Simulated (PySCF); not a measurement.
Someone proposes this structure and relaxes it. Ethanethiol (intended: SMILES CCS), torsions set: C1-C2-S3-H9 = 90 deg, H4-C1-C2-S3 = 0 deg.

```xyz
9

C     -0.4200     0.8339     0.4023
C      0.4784    -0.3707     0.2009
S     -0.3389    -1.6909    -0.7650
H     -1.3812     0.6610    -0.0774
H      0.0288     1.7257    -0.0307
H     -0.5857     1.0105     1.4627
H      1.3607    -0.1105    -0.3840
H      0.7965    -0.7998     1.1509
H      0.0617    -1.2593    -1.9596
```
Charge 0, spin multiplicity 1.

Method: B3LYP-D3(BJ)/def2-SVP, restricted, density fitting in PySCF.

After 22 energy evaluations the energy has fallen by 0.251 eV and the intended bonds are there. The end point (C1): minimum. The set torsions now read 64, -63°.

Final geometry:
```xyz
9

C     -0.4059     0.8280     0.3539
C      0.5909    -0.3012     0.1280
S     -0.1632    -1.8644    -0.4746
H     -0.8937     1.1219    -0.5897
H      0.1014     1.7190     0.7613
H     -1.1946     0.5231     1.0583
H      1.3922     0.0012    -0.5639
H      1.0787    -0.5891     1.0727
H     -0.6100    -1.3733    -1.6545
```

On the way the run lingered on a plateau 0.153 eV above its end. Bonds are judged by distance (1.2 times the sum of covalent radii, 1.32 for bridging hydrogen, 1.5 where pieces are held stiffly; atoms across a flat four-ring of two O, N, S or halogen bridges, and doubly bridged s-block atoms, are not joined).
